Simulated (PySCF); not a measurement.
Method: delta-SCF UKS SCAN, pcX-2 on the ionised atom, pcseg-1 elsewhere, spin-free X2C in PySCF. Geometries: GFN2-xTB; isolated species, one conformer each. Values against the vacuum level.

Task: Rank by computed C 1s binding energy, lowest first.
A. C3 in `[CH2:1]=[CH:2]/[CH:3]=[N:4]/[NH2:5]`
B. C2 in `[NH:1]=[C:2]1[CH2:3][CH2:4][CH2:5]1`
C. C4 in `[CH3:1][N:2]([CH3:3])[C:4]#[N:5]`
D. C3 in `[CH:1]1=[CH:2][CH2:3][NH:4][CH2:5]1`

Result: A (290.99 eV), D (291.31 eV), B (291.76 eV), C (292.41 eV).

The highest is bonded to N (triple bond) and N, the lowest to N (double bond), C and H; the range is 1.42 eV.

Task: Order these sites by rising N 1s binding energy.
A. Nitrogen in `C1=CCNC1`
B. Nitrogen in `CN(C)[c+]1cc1`
C. Nitrogen in `C1(=N)CCC1`
D. N2 in `[CH3:1][N:2]([CH3:3])[C:4]#[N:5]`
E. N4 in `[CH2:1]=[CH:2]/[CH:3]=[N:4]/[NH2:5]`

Result: C (404.15 eV), A (404.68 eV), E (405.32 eV), D (406.76 eV), B (411.88 eV).

The highest is bonded to 3 C in a species of charge +1, the lowest to C (double bond) and H; the range is 7.73 eV.

2 of these hole states are spin-contaminated (⟨S²⟩ up to 0.87, against 0.75; counted from 0.85) and less certain.

Time and hardware: 5 timed runs behind this (inputs of 11 to 14 atoms) took 19 s to 2 min of wall time each (median 32 s), on one thread of Arm Neoverse V2 or Intel Xeon at 2.5 GHz (where recorded). Some hosts were shared with other jobs, which can slow a run.
